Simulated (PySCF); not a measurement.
Gas-phase reaction: 3 (CH₃)₃SiF + 3 CHF₂ = 3 CH₃SiF₃ + 2 C₃H₆ (cyclic) + 3 CH₃

Computed with PySCF (xtb for GFN2) and rigid-rotor harmonic-oscillator thermochemistry at 1 bar. † marks an energy on the PBE0/def2-TZVP geometry and frequencies; other levels use their own. MP2 and CCSD(T) freeze the core. 6-31G* has spherical d functions here. Open shells (unrestricted): CHF₂ (multiplicity 2), CH₃ (multiplicity 2); the rest are closed-shell singlets. GFN2 has no spin-polarisation term. CHF₂: computed as isolated molecules; such fragments, hydroxides, amides, oligomers or adducts are transient or little studied in the gas. MP2 isn't extrapolated to the basis-set limit; its ΔH°(298 K) is -756.3 kJ in def2-SVP and -871.2 kJ in def2-TZVPP. CCSD(T) isn't extrapolated to the basis-set limit. The harmonic model lacks anharmonicity and excited electronic states, which grow with temperature; levels with a mode under 35 cm⁻¹ are left out. Internal rotation in (CH₃)₃SiF, CH₃SiF₃ is treated as a harmonic vibration of one conformer, which makes the entropy rough.

ΔH° and ΔS° at 298 K: CCSD(T)/def2-SVP† -715 kJ, 177 J/K; GFN2-xTB -787 kJ, 168 J/K; HF/6-31G* -857 kJ, 192 J/K; MP2/def2-TZVPP† -871 kJ, 177 J/K; PBE0/def2-TZVP -756 kJ, 177 J/K.

With the heat capacities included, give log10 K (1 bar) at 500, 600, 1000, 1800, 2500 K from CCSD(T)/def2-SVP†, GFN2-xTB, HF/6-31G*, MP2/def2-TZVPP†, PBE0/def2-TZVP.


```csv
T (K),CCSD(T)/def2-SVP†,GFN2-xTB,HF/6-31G*,MP2/def2-TZVPP†,PBE0/def2-TZVP
500,83.9,90.9,99.6,100.2,88.1
600,71.4,77.1,84.6,85.0,74.9
1000,46.2,49.5,54.6,54.3,48.3
1800,29.0,30.6,34.2,33.5,30.1
2500,22.7,23.9,26.9,26.0,23.6
```
